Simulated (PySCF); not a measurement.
# doublet [SF2]+: levels of theory compared

Wanted: a comparison of 6 runs (U-revPBE/def2-TZVP, UM06-L/def2-TZVP, UPBE/def2-TZVP, UPBE0/def2-TZVP, USVWN5/def2-TZVP, UTPSS/def2-TZVP) of doublet [SF2]+. The job is set up through a Python script.

Program for the calculation: PySCF 2.14.0.

3 further runs of the same task are left out: 3 set aside as unsound or not needed. Runs told in other sessions of the task aren't counted.

### Step 1. Starting point

[SF2]+: 3 atoms, total charge +1, spin state doublet. SMILES of the parent species: `FSF`. Geometry: relaxed at GFN2-xTB. That shape belongs to the parent species and isn't relaxed for this state.

Bond lengths: F1–S2 1.632 Å, S2–F3 1.632 Å. Angles: F1–S2–F3 97.2°.

### Step 2. The energy at U-revPBE/def2-TZVP (run 1)

Contents of run.py:

```python
from pyscf import gto, dft

mol = gto.M(
    atom='''
F      0.859334     2.138263     0.708780
S     -1.184783     0.248915    -0.620473
F      0.325449    -2.387159    -0.088307
''',
    unit='bohr',
    basis='def2-tzvp',
    max_memory=1860,
    charge=1,
    spin=1,
    verbose=3,
)

calc0 = dft.UKS(mol)
calc0.xc = 'revpbe'
calc0.conv_tol = 1e-10
calc0.grids.level = 5
calc0.kernel()
if not calc0.converged:
    calc0 = calc0.newton().run(calc0.mo_coeff, calc0.mo_occ)

e_final = calc0.e_tot
print('E = %.10f Eh' % e_final)
```

On the command line:

```console
OMP_NUM_THREADS=1 python run.py
```

What it wrote:

```text
WARN: HOMO -0.226130573995434 >= LUMO -0.226130573995427

converged SCF energy = -597.427699074629  <S^2> = 0.75335449  2S+1 = 2.0033517
E = -597.4276990746 Eh
```

It took 18 s on 1 thread of Arm Neoverse V1, shared host; peak memory 0.49 GiB.

### Step 3. The energy at UM06-L/def2-TZVP (run 2)

Contents of run.py:

```python
from pyscf import gto, dft

system = gto.M(
    atom='F 0.454740 1.131520 0.375070; S -0.626960 0.131720 -0.328340; F 0.172220 -1.263230 -0.046730',
    basis='def2-tzvp',
    charge=1,
    max_memory=1860,
    verbose=3,
    spin=1,
)

mf = dft.UKS(system, xc='m06-l')
mf.grids.level = 5
mf.conv_tol = 1e-10
mf.kernel()
if not mf.converged:
    mf = mf.newton().run(mf.mo_coeff, mf.mo_occ)

e_tot = mf.e_tot
print(f'total energy: {e_tot:.8f} hartree')
```

On the command line:

```console
OMP_NUM_THREADS=1 python run.py
```

What it wrote:

```text
WARN: HOMO -0.237527107262871 >= LUMO -0.237527107262864

converged SCF energy = -597.510156372338  <S^2> = 0.75413104  2S+1 = 2.0041268
total energy: -597.51015637 hartree
```

It took 44 s on 1 thread of Arm Neoverse V1, shared host; peak memory 0.54 GiB.

### Step 4. The energy at UPBE/def2-TZVP (run 3)

Contents of job.py:

```python
from pyscf import gto, dft

mol = gto.Mole()
mol.atom = 'F 0.454740 1.131520 0.375070; S -0.626960 0.131720 -0.328340; F 0.172220 -1.263230 -0.046730'
mol.verbose = 4
mol.charge = 1
mol.basis = 'def2-tzvp'
mol.max_memory = 1860
mol.spin = 1
mol.build()

mf = dft.UKS(mol, xc='pbe')
mf.grids.level = 5
mf.conv_tol = 1e-10
mf.kernel()
if not mf.converged:
    mf = mf.newton().run(mf.mo_coeff, mf.mo_occ)

energy = mf.e_tot
print('E = %.10f Eh' % energy)
```

On the command line:

```console
OMP_NUM_THREADS=1 python job.py
```

What it wrote:

```text
PySCF version 2.14.0

[... 100 lines left out ...]
converged SCF energy = -597.211490617889  <S^2> = 0.75301678  2S+1 = 2.0030145
E = -597.2114906179 Eh
```

Run time: 18 s. Hardware: 1 thread of Arm Neoverse V1, shared host; peak memory 0.49 GiB.

Runs 4 to 5 aren't shown in full; the table further down has their settings and results.

### Step 5. The energy at UTPSS/def2-TZVP (run 6)

Contents of input.py:

```python
from pyscf import gto, dft

molecule = gto.M(
    atom=[
    ('F', (0.454740, 1.131520, 0.375070)),
    ('S', (-0.626960, 0.131720, -0.328340)),
    ('F', (0.172220, -1.263230, -0.046730)),
],
    verbose=3,
    spin=1,
    charge=1,
    max_memory=1860,
    basis='def2-tzvp',
)

mf = dft.UKS(molecule)
mf.xc = 'tpss'
mf.grids.level = 5
mf.conv_tol = 1e-10
mf.kernel()
if not mf.converged:
    mf = mf.newton().run(mf.mo_coeff, mf.mo_occ)

e_final = mf.e_tot
print('E = %.10f Eh' % e_final)
```

On the command line:

```console
OMP_NUM_THREADS=1 python input.py
```

What it wrote:

```text
converged SCF energy = -597.596244330559  <S^2> = 0.75452997  2S+1 = 2.0045249
E = -597.5962443306 Eh
```

It took 45 s on 1 thread of Arm Neoverse V1, shared host; peak memory 0.54 GiB.

### Step 6. Overview of the runs

```
run               level  energy (Eh)  HOMO energy (eV)  LUMO energy (eV)   ⟨S²⟩  wall time
  1  U-revPBE/def2-TZVP  -597.427699            -15.69            -14.11  0.753       18 s
  2    UM06-L/def2-TZVP  -597.510156            -15.96            -14.09  0.754       44 s
  3      UPBE/def2-TZVP  -597.211491            -15.73            -14.21  0.753       18 s
  4     UPBE0/def2-TZVP  -597.217907            -17.61            -13.24  0.756       21 s
  5    USVWN5/def2-TZVP  -594.938279            -15.75            -14.61  0.751       13 s
  6     UTPSS/def2-TZVP  -597.596244            -15.98            -14.16  0.755       45 s
```

### Step 7. What came out

| quantity | value |
| --- | --- |
| run 6: total energy | -597.59624 Eh |
| run 6: HOMO energy (highest over α and β) | -15.98 eV |
| run 6: LUMO energy (lowest over α and β) | -14.16 eV |
| run 6: ⟨S²⟩ | 0.755 |

What this shows: Totals of different functionals can't be ranked against each other. All runs together took 2.6 min, the longest 45 s.
